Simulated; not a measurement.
Input (CCSD(T)/aug-cc-pVDZ):

Input:
```yaml
crystal:
  periodic: [false, false, false]
  atoms:
    - {symbol: C, position_ang: [-0.55287434, 0.11927273, -0.19018522]}
    - {symbol: O, position_ang: [0.68316887, -0.14339306, 0.12043022]}
    - {symbol: H, position_ang: [-1.25806185, -0.68732560, 0.05739851]}
    - {symbol: H, position_ang: [-0.89004310, 1.11883370, 0.12027106]}
basis:
  gaussian:
    orbitals: aug-cc-pVDZ
magnetization: {spin_polarized: true, initial_magnetization: 2}
correlation: {method: ccsd_t, electrons: outside_noble_gas}
output: {forces: true}
```

Output:

```
WARN dft: RAYON_NUM_THREADS=1 ignored (pool sized by the plan → 1); use --threads N
Functional definition: HF
integrals: 0.06 GiB planned
625 factors; integrals over basis functions are off by at most 6.6e-4 eV
mean field: 0.12 GiB planned
mean field evaluation 1: about -3094.8645 eV, gradient 1.4e1 eV
mean field evaluation 2: about -3094.8653 eV, gradient 1.4e1 eV
mean field evaluation 4: about -3096.6965 eV, gradient 3.6e0 eV
mean field evaluation 8: about -3097.0057 eV, gradient 1.6e-1 eV
mean field evaluation 16: about -3096.6955 eV, gradient 3.6e0 eV
mean field evaluation 32: about -3095.6468 eV, gradient 1.2e-4 eV
mean field evaluation 64: about -3095.6468 eV, gradient 6.6e-3 eV
mean field -3097.00620250 eV, -113.8128787156 hartree, gradient 1.2e-6 eV, S^2 2.017622; 4 other end points of the search recorded, 0 dependent functions left out
determinant -3097.00620250 eV, -113.8128787156 hartree, with singles and doubles -3105.38595765 eV, -114.1208290375 hartree
determinant -3095.64675256 eV, -113.7629198517 hartree, with singles and doubles -3103.54472114 eV, -114.0531648438 hartree
2 core orbitals not correlated
reference -3097.00620250 eV, -113.8128787156 hartree; 7, 5 occupied and 55, 57 virtual orbitals, 625 factors
densities: 0.33 GiB planned
second order -7.53409457 eV of doubles, -0.00000000 eV of singles
coupled cluster: 0.25 GiB planned
cycle   1  -8.36546398 eV  change   -3.2e-1 eV  update   2.6e-2
cycle   2  -8.38870696 eV  change   -2.3e-2 eV  update   8.0e-3
cycle   3  -8.39428265 eV  change   -5.6e-3 eV  update   4.2e-3
cycle   4  -8.39678144 eV  change   -2.5e-3 eV  update   1.5e-3
cycle   5  -8.39785334 eV  change   -1.1e-3 eV  update   6.7e-4
cycle   6  -8.39858533 eV  change   -7.3e-4 eV  update   3.2e-4
cycle   7  -8.39898375 eV  change   -4.0e-4 eV  update   1.5e-4
cycle   8  -8.39910739 eV  change   -1.2e-4 eV  update   6.1e-5
cycle   9  -8.39914657 eV  change   -3.9e-5 eV  update   2.2e-5
cycle  10  -8.39915490 eV  change   -8.3e-6 eV  update   8.1e-6
cycle  11  -8.39915787 eV  change   -3.0e-6 eV  update   3.6e-6
cycle  12  -8.39915873 eV  change   -8.6e-7 eV  update   1.3e-6
cycle  13  -8.39915903 eV  change   -3.1e-7 eV  update   6.0e-7
perturbative correction -0.24896105 eV, -0.0091491499 hartree
the calculation of the forces begins
Total energy: -3105.65432258 eV, -114.1306912669 hartree
Atom 0 at    -0.552874     0.119273    -0.190185 Å, force    -0.796189     0.178871    -0.478056 eV/Å
Atom 1 at     0.683169    -0.143393     0.120430 Å, force     1.119082    -0.238058     0.288332 eV/Å
Atom 2 at    -1.258062    -0.687326     0.057399 Å, force    -0.230198    -0.307821     0.083117 eV/Å
Atom 3 at    -0.890043     1.118834     0.120271 Å, force    -0.092696     0.367009     0.106607 eV/Å
Dipole moment:    -0.260429     0.049483     0.102889 e Å
```
